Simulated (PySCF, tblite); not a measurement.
# CH₄O: bond homolysis, part 3 of 4

tblite 0.8.0 and PySCF 2.14.0. Atoms count from 0. Earlier steps stand in the parts before.

## (24) Bond homolysis: wB97X-D3(BJ)/def2-TZVP

This step combines the energies above: geometries from PBE0-D3(BJ)/def2-SVP, zero-point and thermal terms from PBE0-D3(BJ)/def2-SVP.

The job: settings as JSON, then the geometry in Å.

```
{"job": {"kind": "bd", "cap": 8, "geom": {"xc": "PBE0", "basis": "def2-SVP", "d3": "d3bj", "grid": 1}, "hess": 1, "level": {"xc": "wB97X", "basis": "def2-TZVP", "d3": "d3bj"}}, "charge": 0, "multiplicity": 1}
C     -0.341602    -0.008036     0.007169
O      0.928954    -0.404717    -0.417888
H     -0.497537    -0.128995     1.097672
H     -1.079888    -0.647119    -0.500059
H     -0.583004     1.041702    -0.253569
H      1.579417     0.149442     0.022940
```

Output (the driver's rows laid out field by field):

```text
homolysis bond by bond, wB97X-D3(BJ)/def2-TZVP // PBE0-D3(BJ)/def2-SVP

row 1
  atoms                   0 1
  elements                C O
  length                  1.3973
  fragments               formula CH3, charge 0, multiplicity 2, smiles [CH3], kept yes, pieces 1, point_group D3h, largest_spin C 1.081; formula HO, charge 0, multiplicity 2, smiles [OH], kept yes, pieces 1, point_group Cinfv, largest_spin O 1.026
  electronic              407.52
  zero_kelvin             372.32
  enthalpy                380.47
  free_energy             338.11

row 2
  atoms                   1 5
  elements                O H
  length                  0.9615
  fragments               formula CH3O, charge 0, multiplicity 2, smiles C[O], kept yes, pieces 1, point_group Cs, largest_spin O 0.907; formula H, charge 0, multiplicity 2, smiles [H], kept yes, pieces 1
  electronic              450.06
  zero_kelvin             410.52
  enthalpy                415.99
  free_energy             381.96

row 3
  atoms                   0 2
  elements                C H
  length                  1.1082
  fragments               formula CH3O, charge 0, multiplicity 2, smiles [CH2]O, kept yes, pieces 1, point_group C1, largest_spin C 0.875; formula H, charge 0, multiplicity 2, smiles [H], kept yes, pieces 1
  electronic              423.79
  zero_kelvin             387.26
  enthalpy                393.53
  free_energy             358.58
```

Wall time 59 s (1 thread of Arm Neoverse V1, shared host).

Dissociation energies (kJ/mol, gas phase, 298 K for the thermal columns):

```
 bond     fragments  electronic  enthalpy  free energy
C0–O1  [CH3] + [OH]       407.5     380.5        338.1
O1–H5    C[O] + [H]       450.1     416.0        382.0
C0–H2  [CH2]O + [H]       423.8     393.5        358.6
```

## (25) Single point (CH₄O): wavefunction

Geometry: PBE0-D3(BJ)/def2-SVP.

The job: settings as JSON, then the geometry in Å.

```
{"job": {"kind": "sp", "xc": "CCSD(T)", "basis": "ma-def2-TZVP", "grid": 2}, "charge": 0, "multiplicity": 1}
C     -0.341602    -0.008036     0.007169
O      0.928954    -0.404717    -0.417888
H     -0.497537    -0.128995     1.097672
H     -1.079888    -0.647119    -0.500059
H     -0.583004     1.041702    -0.253569
H      1.579417     0.149442     0.022940
```

With the program's defaults for keys left out, this is: wavefunction single point, frozen core, gas phase.

Standard output:

```text
final grid: 43904 points
cycle   1  E = -115.0456326249  dE =  6.669e-02  |g| = 4.706e-01  |ddm| = 1.421e+00
cycle   2  E = -115.0801909681  dE = -3.456e-02  |g| = 2.672e-01  |ddm| = 3.608e-01
cycle   3  E = -115.0918989761  dE = -1.171e-02  |g| = 3.984e-02  |ddm| = 1.238e-01
cycle   4  E = -115.0923021292  dE = -4.032e-04  |g| = 8.825e-03  |ddm| = 3.137e-02
cycle   5  E = -115.0923274590  dE = -2.533e-05  |g| = 2.170e-03  |ddm| = 8.818e-03
cycle   6  E = -115.0923292898  dE = -1.831e-06  |g| = 6.269e-04  |ddm| = 2.707e-03
cycle   7  E = -115.0923294807  dE = -1.910e-07  |g| = 1.463e-04  |ddm| = 9.627e-04
cycle   8  E = -115.0923294944  dE = -1.370e-08  |g| = 2.517e-05  |ddm| = 2.473e-04
cycle   9  E = -115.0923294948  dE = -3.915e-10  |g| = 4.736e-06  |ddm| = 4.014e-05
converged SCF energy = -115.0923294948
E(HF, exact integrals) = -115.0923538452
E(MP2) = -115.5087080154
E(CCSD) = -115.5290136767
E(CCSD(T)) = -115.5430345963
T1 diagnostic = 0.0095
```

Wall time 17 s (1 thread of Arm Neoverse V1, shared host); peak memory 0.61 GiB.

## (26) Single point (CH3 radical): wavefunction

Geometry: PBE0-D3(BJ)/def2-SVP.

The job: settings as JSON, then the geometry in Å.

```
{"job": {"kind": "sp", "xc": "CCSD(T)", "basis": "ma-def2-TZVP", "grid": 2}, "charge": 0, "multiplicity": 2}
C     -0.620554     0.066859     0.076469
H     -0.393846    -0.147338     1.121296
H     -0.991623    -0.725332    -0.574489
H     -0.475609     1.073155    -0.317704
```

Level: wavefunction single point, frozen core, gas phase.

Standard output:

```text
final grid: 27328 points
cycle   1  E = -39.5583734605  dE = -2.549e-01  |g| = 1.449e-01  |ddm| = 7.795e-01
cycle   2  E = -39.5744595420  dE = -1.609e-02  |g| = 5.387e-02  |ddm| = 1.185e-01
cycle   3  E = -39.5764576944  dE = -1.998e-03  |g| = 1.952e-02  |ddm| = 4.220e-02
cycle   4  E = -39.5769622577  dE = -5.046e-04  |g| = 8.681e-03  |ddm| = 2.324e-02
cycle   5  E = -39.5771245065  dE = -1.622e-04  |g| = 2.939e-03  |ddm| = 1.838e-02
cycle   6  E = -39.5771440374  dE = -1.953e-05  |g| = 6.798e-04  |ddm| = 7.466e-03
cycle   7  E = -39.5771449825  dE = -9.451e-07  |g| = 1.740e-04  |ddm| = 1.534e-03
cycle   8  E = -39.5771450420  dE = -5.951e-08  |g| = 2.626e-05  |ddm| = 4.520e-04
cycle   9  E = -39.5771450430  dE = -9.932e-10  |g| = 5.554e-06  |ddm| = 5.063e-05
converged SCF energy = -39.5771450430
E(HF, exact integrals) = -39.5771407909
E(MP2) = -39.7274434268
E(CCSD) = -39.7493457753
E(CCSD(T)) = -39.7537266137
T1 diagnostic = 0.0129
```

Wall time 3.2 s (1 thread of Arm Neoverse V1, shared host); peak memory 0.57 GiB.

## (27) Single point (HO radical): wavefunction

Geometry: PBE0-D3(BJ)/def2-SVP.

The job: settings as JSON, then the geometry in Å.

```
{"job": {"kind": "sp", "xc": "CCSD(T)", "basis": "ma-def2-TZVP", "grid": 2}, "charge": 0, "multiplicity": 2}
O      0.937037    -0.418433    -0.436854
H      1.576959     0.165715     0.013607
```

Method: wavefunction single point, frozen core, gas phase.

Standard output:

```text
final grid: 16584 points
cycle   1  E = -75.4049194864  dE = -3.550e-01  |g| = 1.963e-01  |ddm| = 6.097e-01
cycle   2  E = -75.4209348837  dE = -1.602e-02  |g| = 4.551e-02  |ddm| = 1.102e-01
cycle   3  E = -75.4221124897  dE = -1.178e-03  |g| = 1.759e-02  |ddm| = 2.738e-02
cycle   4  E = -75.4223705988  dE = -2.581e-04  |g| = 7.780e-03  |ddm| = 1.596e-02
cycle   5  E = -75.4224244453  dE = -5.385e-05  |g| = 3.799e-03  |ddm| = 6.400e-03
cycle   6  E = -75.4224471393  dE = -2.269e-05  |g| = 1.412e-03  |ddm| = 5.885e-03
cycle   7  E = -75.4224512805  dE = -4.141e-06  |g| = 4.734e-04  |ddm| = 2.994e-03
cycle   8  E = -75.4224517609  dE = -4.804e-07  |g| = 1.076e-04  |ddm| = 1.263e-03
cycle   9  E = -75.4224517793  dE = -1.834e-08  |g| = 3.056e-05  |ddm| = 1.816e-04
cycle  10  E = -75.4224517808  dE = -1.475e-09  |g| = 5.046e-06  |ddm| = 5.370e-05
converged SCF energy = -75.4224517808
E(HF, exact integrals) = -75.4224591172
E(MP2) = -75.6186404230
E(CCSD) = -75.6328899162
E(CCSD(T)) = -75.6377698217
T1 diagnostic = 0.0130
```

It took 1.3 s on 1 thread of Arm Neoverse V1, shared host.

## (28) Single point (CH₃O radical, C[O]): wavefunction

Geometry: PBE0-D3(BJ)/def2-SVP.

The job: settings as JSON, then the geometry in Å.

```
{"job": {"kind": "sp", "xc": "CCSD(T)", "basis": "ma-def2-TZVP", "grid": 2}, "charge": 0, "multiplicity": 2}
C     -0.317858     0.008072     0.012628
O      0.898540    -0.417251    -0.382677
H     -0.531971    -0.152207     1.090338
H     -1.051365    -0.628968    -0.538183
H     -0.554208     1.051844    -0.284397
```

With the program's defaults for keys left out, this is: wavefunction single point, frozen core, gas phase.

Standard output:

```text
final grid: 38536 points
cycle   1  E = -114.3080685905  dE =  5.999e-02  |g| = 4.399e-01  |ddm| = 9.693e-01
cycle   2  E = -114.3954034591  dE = -8.733e-02  |g| = 3.720e-01  |ddm| = 4.079e-01
cycle   3  E = -114.4500846608  dE = -5.468e-02  |g| = 9.194e-02  |ddm| = 1.823e-01
cycle   4  E = -114.4648569473  dE = -1.477e-02  |g| = 4.078e-02  |ddm| = 9.891e-02
cycle   5  E = -114.4685455456  dE = -3.689e-03  |g| = 1.451e-02  |ddm| = 5.835e-02
cycle   6  E = -114.4688765387  dE = -3.310e-04  |g| = 6.491e-03  |ddm| = 1.664e-02
cycle   7  E = -114.4689325634  dE = -5.602e-05  |g| = 2.005e-03  |ddm| = 8.847e-03
cycle   8  E = -114.4689396568  dE = -7.093e-06  |g| = 9.009e-04  |ddm| = 3.654e-03
cycle   9  E = -114.4689414724  dE = -1.816e-06  |g| = 3.956e-04  |ddm| = 1.845e-03
cycle  10  E = -114.4689419173  dE = -4.449e-07  |g| = 1.863e-04  |ddm| = 9.201e-04
cycle  11  E = -114.4689420264  dE = -1.091e-07  |g| = 1.045e-04  |ddm| = 3.976e-04
cycle  12  E = -114.4689420689  dE = -4.252e-08  |g| = 5.068e-05  |ddm| = 2.705e-04
cycle  13  E = -114.4689420800  dE = -1.108e-08  |g| = 3.848e-05  |ddm| = 1.209e-04
cycle  14  E = -114.4689420869  dE = -6.950e-09  |g| = 3.572e-05  |ddm| = 8.128e-05
converged SCF energy = -114.4689420869
E(HF, exact integrals) = -114.4689698313
E(MP2) = -114.8291588011
E(CCSD) = -114.8587449950
E(CCSD(T)) = -114.8711144804
T1 diagnostic = 0.0283
```

Run time: 77 s. Hardware: 1 thread of Arm Neoverse V1, shared host; peak memory 2.6 GiB.

## (29) Single point (H radical): wavefunction

Geometry: atom.

The job: settings as JSON, then the geometry in Å.

```
{"job": {"kind": "sp", "xc": "CCSD(T)", "basis": "ma-def2-TZVP", "grid": 2}, "charge": 0, "multiplicity": 2}
H      0.000000     0.000000     0.000000
```

Level: wavefunction single point, frozen core, gas phase.

Standard output:

```text
final grid: 5376 points
cycle   1  E = -0.4906045571  dE = -1.680e-01  |g| = 7.206e-02  |ddm| = 4.060e-01
cycle   2  E = -0.4984224659  dE = -7.818e-03  |g| = 2.799e-02  |ddm| = 1.456e-01
cycle   3  E = -0.4998097920  dE = -1.387e-03  |g| = 1.957e-04  |ddm| = 9.027e-02
cycle   4  E = -0.4998098319  dE = -3.987e-08  |g| = 2.580e-05  |ddm| = 4.034e-04
cycle   5  E = -0.4998098322  dE = -3.155e-10  |g| = 2.727e-08  |ddm| = 4.123e-05
converged SCF energy = -0.4998098322
E(HF, exact integrals) = -0.4998098322
```

Wall time 0.02 s (1 thread of Arm Neoverse V1, shared host).

## (30) Single point (CH3O radical, [CH2]O): wavefunction

Geometry: PBE0-D3(BJ)/def2-SVP.

The job: settings as JSON, then the geometry in Å.

```
{"job": {"kind": "sp", "xc": "CCSD(T)", "basis": "ma-def2-TZVP", "grid": 2}, "charge": 0, "multiplicity": 2}
C     -0.306945    -0.002479    -0.060085
O      0.877382    -0.466023    -0.520631
H     -1.151739    -0.659955    -0.273490
H     -0.462203     1.078847     0.024738
H      1.563076     0.186361    -0.346178
```

With the program's defaults for keys left out, this is: wavefunction single point, frozen core, gas phase.

Standard output:

```text
final grid: 38536 points
cycle   1  E = -114.4144959652  dE =  8.527e-02  |g| = 3.131e-01  |ddm| = 1.059e+00
cycle   2  E = -114.4541017235  dE = -3.961e-02  |g| = 1.633e-01  |ddm| = 2.659e-01
cycle   3  E = -114.4642484436  dE = -1.015e-02  |g| = 4.323e-02  |ddm| = 8.627e-02
cycle   4  E = -114.4658284864  dE = -1.580e-03  |g| = 1.530e-02  |ddm| = 4.683e-02
cycle   5  E = -114.4662004588  dE = -3.720e-04  |g| = 7.844e-03  |ddm| = 2.550e-02
cycle   6  E = -114.4663296148  dE = -1.292e-04  |g| = 3.337e-03  |ddm| = 1.736e-02
cycle   7  E = -114.4663524385  dE = -2.282e-05  |g| = 1.309e-03  |ddm| = 7.728e-03
cycle   8  E = -114.4663556614  dE = -3.223e-06  |g| = 4.570e-04  |ddm| = 2.837e-03
cycle   9  E = -114.4663560481  dE = -3.867e-07  |g| = 1.292e-04  |ddm| = 1.206e-03
cycle  10  E = -114.4663560775  dE = -2.936e-08  |g| = 5.188e-05  |ddm| = 3.117e-04
cycle  11  E = -114.4663560829  dE = -5.413e-09  |g| = 1.761e-05  |ddm| = 1.311e-04
converged SCF energy = -114.4663560829
E(HF, exact integrals) = -114.4663893648
E(MP2) = -114.8500899198
E(CCSD) = -114.8696911562
E(CCSD(T)) = -114.8831781621
T1 diagnostic = 0.0234
```

Wall time 67 s (1 thread of Arm Neoverse V1, shared host); peak memory 2.6 GiB.

## (31) Bond homolysis: CCSD(T)/ma-def2-TZVP

This step combines the energies above: geometries from PBE0-D3(BJ)/def2-SVP, zero-point and thermal terms from PBE0-D3(BJ)/def2-SVP.

The job: settings as JSON, then the geometry in Å.

```
{"job": {"kind": "bd", "cap": 8, "geom": {"xc": "PBE0", "basis": "def2-SVP", "d3": "d3bj", "grid": 1}, "hess": 1, "level": {"xc": "CCSD(T)", "basis": "ma-def2-TZVP"}}, "charge": 0, "multiplicity": 1}
C     -0.341602    -0.008036     0.007169
O      0.928954    -0.404717    -0.417888
H     -0.497537    -0.128995     1.097672
H     -1.079888    -0.647119    -0.500059
H     -0.583004     1.041702    -0.253569
H      1.579417     0.149442     0.022940
```

Output (the driver's rows laid out field by field):

```text
homolysis bond by bond, CCSD(T)/ma-def2-TZVP // PBE0-D3(BJ)/def2-SVP

row 1
  atoms                   0 1
  elements                C O
  length                  1.3973
  fragments               formula CH3, charge 0, multiplicity 2, smiles [CH3], kept yes, pieces 1, point_group D3h, largest_spin C 1.16; formula HO, charge 0, multiplicity 2, smiles [OH], kept yes, pieces 1, point_group Cinfv, largest_spin O 1.045
  electronic              397.86
  zero_kelvin             362.66
  enthalpy                370.81
  free_energy             328.45

row 2
  atoms                   1 5
  elements                O H
  length                  0.9615
  fragments               formula CH3O, charge 0, multiplicity 2, smiles C[O], kept yes, pieces 1, point_group Cs, largest_spin O 0.991; formula H, charge 0, multiplicity 2, smiles [H], kept yes, pieces 1
  electronic              451.88
  zero_kelvin             412.34
  enthalpy                417.81
  free_energy             383.78

row 3
  atoms                   0 2
  elements                C H
  length                  1.1082
  fragments               formula CH3O, charge 0, multiplicity 2, smiles [CH2]O, kept yes, pieces 1, point_group C1, largest_spin C 1.001; formula H, charge 0, multiplicity 2, smiles [H], kept yes, pieces 1
  electronic              420.2
  zero_kelvin             383.67
  enthalpy                389.94
  free_energy             354.99
```

Wall time 2.8 min (1 thread of Arm Neoverse V1, shared host); peak memory 2.6 GiB.

Dissociation energies (kJ/mol, gas phase, 298 K for the thermal columns):

```csv
bond,fragments,electronic,enthalpy,free energy
C0–O1,[CH3] + [OH],397.9,370.8,328.4
O1–H5,C[O] + [H],451.9,417.8,383.8
C0–H2,[CH2]O + [H],420.2,389.9,355.0
```

## (32) Single point (CH₄O): wavefunction

Geometry: PBE0-D3(BJ)/def2-SVP.

The job: settings as JSON, then the geometry in Å.

```
{"job": {"kind": "sp", "xc": "MP2", "basis": "ma-def2-TZVP", "grid": 2}, "charge": 0, "multiplicity": 1}
C     -0.341602    -0.008036     0.007169
O      0.928954    -0.404717    -0.417888
H     -0.497537    -0.128995     1.097672
H     -1.079888    -0.647119    -0.500059
H     -0.583004     1.041702    -0.253569
H      1.579417     0.149442     0.022940
```

With the program's defaults for keys left out, this is: wavefunction single point, frozen core, gas phase.

Standard output:

```text
final grid: 43904 points
cycle   1  E = -115.0456326249  dE =  6.669e-02  |g| = 4.706e-01  |ddm| = 1.421e+00
cycle   2  E = -115.0801909681  dE = -3.456e-02  |g| = 2.672e-01  |ddm| = 3.608e-01
cycle   3  E = -115.0918989761  dE = -1.171e-02  |g| = 3.984e-02  |ddm| = 1.238e-01
cycle   4  E = -115.0923021292  dE = -4.032e-04  |g| = 8.825e-03  |ddm| = 3.137e-02
cycle   5  E = -115.0923274590  dE = -2.533e-05  |g| = 2.170e-03  |ddm| = 8.818e-03
cycle   6  E = -115.0923292898  dE = -1.831e-06  |g| = 6.269e-04  |ddm| = 2.707e-03
cycle   7  E = -115.0923294807  dE = -1.910e-07  |g| = 1.463e-04  |ddm| = 9.627e-04
cycle   8  E = -115.0923294944  dE = -1.370e-08  |g| = 2.517e-05  |ddm| = 2.473e-04
cycle   9  E = -115.0923294948  dE = -3.915e-10  |g| = 4.736e-06  |ddm| = 4.014e-05
converged SCF energy = -115.0923294948
E(HF, exact integrals) = -115.0923538452
E(MP2) = -115.5087079534
```

Run time: 1.2 s. Hardware: 1 thread of Arm Neoverse V1, shared host.

## (33) Single point (CH₃ radical): wavefunction

Geometry: PBE0-D3(BJ)/def2-SVP.

The job: settings as JSON, then the geometry in Å.

```
{"job": {"kind": "sp", "xc": "MP2", "basis": "ma-def2-TZVP", "grid": 2}, "charge": 0, "multiplicity": 2}
C     -0.620554     0.066859     0.076469
H     -0.393846    -0.147338     1.121296
H     -0.991623    -0.725332    -0.574489
H     -0.475609     1.073155    -0.317704
```

Method: wavefunction single point, frozen core, gas phase.

Standard output:

```text
final grid: 27328 points
cycle   1  E = -39.5583734605  dE = -2.549e-01  |g| = 1.449e-01  |ddm| = 7.795e-01
cycle   2  E = -39.5744595420  dE = -1.609e-02  |g| = 5.387e-02  |ddm| = 1.185e-01
cycle   3  E = -39.5764576944  dE = -1.998e-03  |g| = 1.952e-02  |ddm| = 4.220e-02
cycle   4  E = -39.5769622577  dE = -5.046e-04  |g| = 8.681e-03  |ddm| = 2.324e-02
cycle   5  E = -39.5771245065  dE = -1.622e-04  |g| = 2.939e-03  |ddm| = 1.838e-02
cycle   6  E = -39.5771440374  dE = -1.953e-05  |g| = 6.798e-04  |ddm| = 7.466e-03
cycle   7  E = -39.5771449825  dE = -9.451e-07  |g| = 1.740e-04  |ddm| = 1.534e-03
cycle   8  E = -39.5771450420  dE = -5.951e-08  |g| = 2.626e-05  |ddm| = 4.520e-04
cycle   9  E = -39.5771450430  dE = -9.932e-10  |g| = 5.554e-06  |ddm| = 5.063e-05
converged SCF energy = -39.5771450430
E(HF, exact integrals) = -39.5771407909
E(MP2) = -39.7274434084
```

Wall time 0.3 s (1 thread of Arm Neoverse V1, shared host).

## (34) Single point (HO radical): wavefunction

Geometry: PBE0-D3(BJ)/def2-SVP.

The job: settings as JSON, then the geometry in Å.

```
{"job": {"kind": "sp", "xc": "MP2", "basis": "ma-def2-TZVP", "grid": 2}, "charge": 0, "multiplicity": 2}
O      0.937037    -0.418433    -0.436854
H      1.576959     0.165715     0.013607
```

Method: wavefunction single point, frozen core, gas phase.

Standard output:

```text
final grid: 16584 points
cycle   1  E = -75.4049194864  dE = -3.550e-01  |g| = 1.963e-01  |ddm| = 6.097e-01
cycle   2  E = -75.4209348837  dE = -1.602e-02  |g| = 4.551e-02  |ddm| = 1.102e-01
cycle   3  E = -75.4221124897  dE = -1.178e-03  |g| = 1.759e-02  |ddm| = 2.738e-02
cycle   4  E = -75.4223705988  dE = -2.581e-04  |g| = 7.780e-03  |ddm| = 1.596e-02
cycle   5  E = -75.4224244453  dE = -5.385e-05  |g| = 3.799e-03  |ddm| = 6.400e-03
cycle   6  E = -75.4224471393  dE = -2.269e-05  |g| = 1.412e-03  |ddm| = 5.885e-03
cycle   7  E = -75.4224512805  dE = -4.141e-06  |g| = 4.734e-04  |ddm| = 2.994e-03
cycle   8  E = -75.4224517609  dE = -4.804e-07  |g| = 1.076e-04  |ddm| = 1.263e-03
cycle   9  E = -75.4224517793  dE = -1.834e-08  |g| = 3.056e-05  |ddm| = 1.816e-04
cycle  10  E = -75.4224517808  dE = -1.475e-09  |g| = 5.046e-06  |ddm| = 5.370e-05
converged SCF energy = -75.4224517808
E(HF, exact integrals) = -75.4224591172
E(MP2) = -75.6186404431
```

Run time: 0.15 s. Hardware: 1 thread of Arm Neoverse V1, shared host.

[end of part 3 of 4]
